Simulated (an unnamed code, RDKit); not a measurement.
Species: fluorosilane, sum formula SiH3F (charge 0, singlet). SMILES: F[SiH3]

Atoms: Si1, F2, H3, H4, H5. Bonds: Si1-F2, Si1-H3, Si1-H4, Si1-H5.

Optimised bond lengths (Å) and angles (degrees) at several levels: MMFF94 with RDKit; SVWN5/def2-TZVP with the unnamed code; PBE/def2-TZVP with the unnamed code; r2SCAN/def2-TZVP with the unnamed code; PBE0/def2-TZVP with the unnamed code; wB97X-V/def2-TZVP with the unnamed code; MP2/def2-TZVP with the unnamed code.

| coordinate | MMFF94 | SVWN5/def2-TZVP | PBE/def2-TZVP | r2SCAN/def2-TZVP | PBE0/def2-TZVP | wB97X-V/def2-TZVP | MP2/def2-TZVP |
|---|---|---|---|---|---|---|---|
| Si1-F2 | 1.603 | 1.600 | 1.619 | 1.601 | 1.600 | 1.604 | 1.603 |
| Si1-H3 | 1.485 | 1.492 | 1.491 | 1.480 | 1.482 | 1.480 | 1.473 |
| F2-Si1-H3 | 109.2 | 108.2 | 108.3 | 108.4 | 108.3 | 108.3 | 108.4 |
| H3-Si1-H4 | 109.7 | 110.7 | 110.6 | 110.5 | 110.6 | 110.6 | 110.6 |
